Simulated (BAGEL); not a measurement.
# C4H6 (SMILES C1=CCC1): HF/STO-3G (density fitting with qzvpp-jkfit)

Aim: the vertical singlet–triplet gap of C4H6 at HF/STO-3G (density fitting with qzvpp-jkfit), from 2 runs. 

The calculation is run with BAGEL 1.2.2.

2 further runs of the same task are left out: 2 set aside as unsound or not needed. Runs told in other sessions of the task aren't counted.

## (1) The structure to begin with

The species is C4H6 (10 atoms), meant as a singlet with charge 0. SMILES: `C1=CCC1`. Geometry: relaxed at PBE0-D4/def2-TZVP.

Bond lengths: C1–C2 1.334 Å, C2–C3 1.508 Å, C1–C4 1.508 Å, C3–C4 1.558 Å, C1–H5 1.084 Å, C2–H6 1.084 Å, C3–H7 1.093 Å, C3–H8 1.094 Å, C4–H9 1.093 Å, C4–H10 1.094 Å. Some angles: C1–C2–C3 94.3°, C2–C1–C4 94.3°, C2–C3–C4 85.7°, C1–C4–C3 85.7°, C1–C2–H6 133.5°, C3–C2–H6 132.2°, C2–C1–H5 133.5°, C4–C1–H5 132.2°, C2–C3–H7 115.8°, C2–C3–H8 115.8°.

## (2) A single-point energy at HF/STO-3G (density fitting with qzvpp-jkfit)

hf.json reads:

```json
{ "bagel" : [

{
  "title" : "molecule",
  "basis" : "sto-3g",
  "df_basis" : "qzvpp-jkfit",
  "angstrom" : true,
  "geometry" : [
    { "atom" : "C", "xyz" : [   -0.330000,    1.010500,   -0.386400 ] },
    { "atom" : "C", "xyz" : [   -1.095000,    0.121800,    0.249600 ] },
    { "atom" : "C", "xyz" : [    0.015700,   -0.884200,    0.415100 ] },
    { "atom" : "C", "xyz" : [    0.909300,    0.154000,   -0.327900 ] },
    { "atom" : "H", "xyz" : [   -0.516400,    1.994800,   -0.800900 ] },
    { "atom" : "H", "xyz" : [   -2.137500,    0.111500,    0.547000 ] },
    { "atom" : "H", "xyz" : [   -0.118800,   -1.833400,   -0.110700 ] },
    { "atom" : "H", "xyz" : [    0.317500,   -1.095900,    1.444600 ] },
    { "atom" : "H", "xyz" : [    1.737300,    0.553600,    0.264000 ] },
    { "atom" : "H", "xyz" : [    1.301000,   -0.184000,   -1.291300 ] }
  ]
},
{
  "title" : "hf"
},
{
  "title" : "print",
  "file" : "orbitals.molden",
  "orbitals" : true
}

]}
```

The run is started by

```
$ BAGEL_NUM_THREADS=1 BAGEL hf.json > hf.out
```

What it wrote:

```text
* using 1 threads per process

  ===============================================================
  ===============================================================

  *** Geometry ***

  { "atom" : "C", "xyz" : [     -0.623610,      1.909568,     -0.730190 ] },
  { "atom" : "C", "xyz" : [     -2.069250,      0.230169,      0.471676 ] },
  { "atom" : "C", "xyz" : [      0.029669,     -1.670896,      0.784425 ] },
  { "atom" : "C", "xyz" : [      1.718328,      0.291018,     -0.619641 ] },
  { "atom" : "H", "xyz" : [     -0.975855,      3.769626,     -1.513482 ] },
  { "atom" : "H", "xyz" : [     -4.039290,      0.210704,      1.033680 ] },
  { "atom" : "H", "xyz" : [     -0.224499,     -3.464624,     -0.209193 ] },
  { "atom" : "H", "xyz" : [      0.599988,     -2.070951,      2.729898 ] },
  { "atom" : "H", "xyz" : [      3.283021,      1.046152,      0.498888 ] },
  { "atom" : "H", "xyz" : [      2.458534,     -0.347710,     -2.440203 ] },

  Number of auxiliary basis functions:      408

  Since a DF basis is specified, we compute 2- and 3-index integrals:
    o Being stored without compression. Storage requirement is 0.002 GB

  Number of basis functions:       26
  Number of electrons      :       30

    * METHOD: MOLECULE                             0.12

  *** RHF ***

  === Nuclear Repulsion ===
   113.6949357579

      * DIIS with orbital gradients will be used.

  === RHF iteration (sto-3g) ===
      0       -153.01262407          0.00860369           0.01
      1       -153.03777030          0.00228512           0.01
      2       -153.03951144          0.00038139           0.01
      3       -153.03954898          0.00002209           0.01
      4       -153.03954915          0.00000324           0.01
      5       -153.03954916          0.00000054           0.01
      6       -153.03954916          0.00000010           0.01
      7       -153.03954916          0.00000003           0.01
      8       -153.03954916          0.00000001           0.01
    * SCF iteration converged.

    * Permanent dipole moment:
           (   -0.014483,     0.011487,    -0.001393) a.u.

    * METHOD: HF                                   0.12

    * METHOD: PRINT                                0.00

  ===============================================================
```

Run time: 0.38 s. Hardware: 1 thread of Arm Neoverse V1, shared host.

## (3) The triplet, same level

input.json reads:

```json
{ "bagel" : [

{
  "title" : "molecule",
  "basis" : "sto-3g",
  "df_basis" : "qzvpp-jkfit",
  "angstrom" : true,
  "geometry" : [
    { "atom" : "C", "xyz" : [      -0.330000,       1.010500,      -0.386400 ] },
    { "atom" : "C", "xyz" : [      -1.095000,       0.121800,       0.249600 ] },
    { "atom" : "C", "xyz" : [       0.015700,      -0.884200,       0.415100 ] },
    { "atom" : "C", "xyz" : [       0.909300,       0.154000,      -0.327900 ] },
    { "atom" : "H", "xyz" : [      -0.516400,       1.994800,      -0.800900 ] },
    { "atom" : "H", "xyz" : [      -2.137500,       0.111500,       0.547000 ] },
    { "atom" : "H", "xyz" : [      -0.118800,      -1.833400,      -0.110700 ] },
    { "atom" : "H", "xyz" : [       0.317500,      -1.095900,       1.444600 ] },
    { "atom" : "H", "xyz" : [       1.737300,       0.553600,       0.264000 ] },
    { "atom" : "H", "xyz" : [       1.301000,      -0.184000,      -1.291300 ] }
  ]
},

{ "title" : "uhf", "nopen" : 2 },

{ "title" : "print", "file" : "orbitals.molden", "orbitals" : true }

]}
```

The run is started by

```
$ BAGEL_NUM_THREADS=1 BAGEL input.json > input.out
```

What it wrote:

```text
* using 1 threads per process

  ===============================================================
  ===============================================================

  *** Geometry ***

  { "atom" : "C", "xyz" : [     -0.623610,      1.909568,     -0.730190 ] },
  { "atom" : "C", "xyz" : [     -2.069250,      0.230169,      0.471676 ] },
  { "atom" : "C", "xyz" : [      0.029669,     -1.670896,      0.784425 ] },
  { "atom" : "C", "xyz" : [      1.718328,      0.291018,     -0.619641 ] },
  { "atom" : "H", "xyz" : [     -0.975855,      3.769626,     -1.513482 ] },
  { "atom" : "H", "xyz" : [     -4.039290,      0.210704,      1.033680 ] },
  { "atom" : "H", "xyz" : [     -0.224499,     -3.464624,     -0.209193 ] },
  { "atom" : "H", "xyz" : [      0.599988,     -2.070951,      2.729898 ] },
  { "atom" : "H", "xyz" : [      3.283021,      1.046152,      0.498888 ] },
  { "atom" : "H", "xyz" : [      2.458534,     -0.347710,     -2.440203 ] },

  Number of auxiliary basis functions:      408

  Since a DF basis is specified, we compute 2- and 3-index integrals:
    o Being stored without compression. Storage requirement is 0.002 GB

  Number of basis functions:       26
  Number of electrons      :       30

    * METHOD: MOLECULE                             0.12

  *** Open-shell HF ***

  === Nuclear Repulsion ===
   113.6949357579

      * DIIS with orbital gradients will be used.

  === UHF iteration (sto-3g) ===
      0       -152.86385892          0.02149310           0.02
      1       -152.90795348          0.00615950           0.02
      2       -152.91284762          0.00193661           0.02
      3       -152.91382318          0.00039276           0.02
      4       -152.91399551          0.00007172           0.02
      5       -152.91406287          0.00001005           0.02
      6       -152.91407646          0.00000496           0.02
      7       -152.91408166          0.00000145           0.02
      8       -152.91408183          0.00000064           0.02
      9       -152.91408184          0.00000032           0.02
     10       -152.91408184          0.00000002           0.02
     11       -152.91408184          0.00000000           0.02
    * SCF iteration converged.

    * S^2 (UHF) is 2.0249

    * Permanent dipole moment:
           (   -0.024871,     0.019709,    -0.002376) a.u.

    * METHOD: UHF                                  0.27

    * METHOD: PRINT                                0.00

  ===============================================================
```

Wall time 0.52 s (1 thread of Arm Neoverse V1, shared host).

## (4) Outcome

Level: HF/STO-3G (density fitting with qzvpp-jkfit).

| quantity | value |
| --- | --- |
| singlet: total energy | -153.03955 Eh |
| singlet: dipole moment | 0.05 D |
| singlet: HOMO energy | -8.06 eV |
| singlet: LUMO energy | 8.68 eV |
| singlet: HOMO–LUMO gap | 16.74 eV |
| triplet: total energy | -152.91408 Eh |
| triplet: dipole moment | 0.08 D |
| triplet: ⟨S²⟩ | 2.025 |
| vertical energy of the triplet above the singlet | 3.414 eV |

In words: At this shape the triplet lies 3.41 eV (329 kJ/mol) above the singlet. In a minimal basis such a difference can be off by several eV, whatever the method.
